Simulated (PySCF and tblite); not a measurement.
Values are calculated unless marked as measured or tabulated.
C4H8, numbered as in [CH2:1]=[CH:2][CH2:3][CH3:4].

The ensemble was built from 60 distance-geometry starts (ETKDG and KDG, MMFF94s, GFN2-xTB) and rests on PBE0-D3(BJ)/def2-SVP geometries. Free energies are TPSS-D3(BJ)/def2-TZVP (IEF-PCM, chloroform) single points with GFN2-xTB rigid-rotor and vibrational terms (modes under about 100 cm⁻¹ blended into free rotors). Symmetry numbers and mirror images are counted. Conformers within 3 kcal/mol (GFN2-xTB free energy) were kept, 3 at most. GIAO shieldings: wB97X-D/pcSseg-1 (IEF-PCM, chloroform). Shifts are against TMS (¹H), TMS (¹³C) at the same level; of two unlike H on one atom, a is the less shielded. (PySCF 2.14, tblite 0.8.)

Q: Predict the averaged NMR shifts at 298.15 K.

A: ¹H: 6.16 (H2, 1H), 5.37 (H1a, 1H), 5.27 (H1b, 1H), 2.01 (H3, 2H), 1.03 (H4, 3H) ppm. ¹³C: 152.6 (C2), 121.9 (C1), 30.8 (C3), 15.5 (C4) ppm.

Q: How do the conformers differ?

A: Torsions listed: C1–C2–C3–C4. Of a mirror pair one member is shown.
| conformer | shape | weight % |
| --- | --- | --- |
| 1 | -120° | 75.7 |
| 2 | 0° | 24.3 |

```tsv
signal	1	2	average
H1a	5.40	5.29	5.37
H1b	5.25	5.34	5.27
H2	6.08	6.39	6.16
H3	1.99	2.05	2.01
H4	1.02	1.07	1.03
C1	122.7	119.6	121.9
C2	152.8	151.7	152.6
C3	31.8	27.9	30.8
C4	16.9	11.2	15.5
```

Shifts are unscaled: against experiment ¹³C can be off by 15 ppm or more and ¹H by 0.8 ppm.

Timing: the run behind this (12 atoms in its input) took 1.8 min (wall time) on one thread of Intel Xeon Platinum 8375C. The host was shared with other jobs.
